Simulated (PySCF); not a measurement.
Consider `CC(C)C=O` (C4H8O). Non-hydrogen atoms are numbered in `[CH3:1][CH:2]([CH3:3])[CH:4]=[O:5]`.

Energies: ωB97X-D3(BJ)/ma-def2-TZVP (PySCF, density fitting, integration grid level 2) on PBE0-D3(BJ)/def2-SVP structures. The prefix ma- adds one diffuse s and one diffuse p function on all atoms but H. Thermal corrections: PBE0-D3(BJ)/def2-SVP frequencies, unscaled, ideal gas at 298.15 K and 1 bar, quasi-RRHO entropy.

What are the vertical and the adiabatic ionisation energy for forming the radical cation?

9.84 eV vertical and 9.63 eV adiabatic, the latter with zero-point energy.

Where does the unpaired spin of the relaxed radical cation sit?

O5 (carbonyl oxygen) 0.64, C2 (carbon α to the carbonyl-type group) 0.20, H (on C4) 0.10 (intrinsic atomic orbital populations).

How far is −ε(HOMO) from the vertical value by ΔSCF?

−ε(HOMO) = 9.86 eV, which is 0.02 eV above the ΔSCF value.

---

Consider 1-propanol, `CCCO` (C3H8O). Atom numbers as in the mapped SMILES `[CH3:1][CH2:2][CH2:3][OH:4]`.

These are calculated values, ωB97X-D3(BJ)/ma-def2-TZVP in PySCF (grid level 2) at geometries from PBE0-D3(BJ)/def2-SVP. ωB97X-D3(BJ) is ωB97X-V with D3(BJ) in place of VV10. Thermal corrections: PBE0-D3(BJ)/def2-SVP frequencies, unscaled, ideal gas at 298.15 K and 1 bar, quasi-RRHO entropy.

Problem. What are the vertical and the adiabatic ionisation energy for forming the radical cation?

Solution. 10.49 eV vertical and 10.16 eV adiabatic, the latter with zero-point energy.

Problem. Where does the unpaired spin of the relaxed radical cation sit?

Solution. O4 (hydroxyl oxygen) 0.52, H (on C3) 0.16, H (on C3) 0.16, C3 (methylene carbon) 0.14 (intrinsic atomic orbital populations).

Problem. How far is −ε(HOMO) from the vertical value by ΔSCF?

Solution. −ε(HOMO) = 10.40 eV, which is 0.09 eV below the ΔSCF value.

---

Consider vinyloxy radical, `[CH2]C=O` (C2H3O•, doublet). Numbering: `[CH2:1][CH:2]=[O:3]`

Computed at ωB97X-D3(BJ)/ma-def2-TZVP // PBE0-D3(BJ)/ma-def2-SVP with PySCF (density fitting, grid level 2). The prefix ma- adds one diffuse s and one diffuse p function on all atoms but H. ωB97X-D3(BJ) is ωB97X-V with D3(BJ) in place of VV10. Thermal corrections: PBE0-D3(BJ)/ma-def2-SVP frequencies, unscaled, ideal gas at 298.15 K and 1 bar, quasi-RRHO entropy.

(1) What are the vertical and the adiabatic electron affinity for forming the singlet anion?

## Answers

(1) 1.62 eV vertical and 1.78 eV adiabatic, the latter with zero-point energy.

Timing: 3 timed runs behind this (inputs of 6 to 13 atoms) took 92 s to 14 min of wall time each, on one thread of various Arm Neoverse and Intel Xeon processors. The hosts were shared with other jobs, which can slow a run.
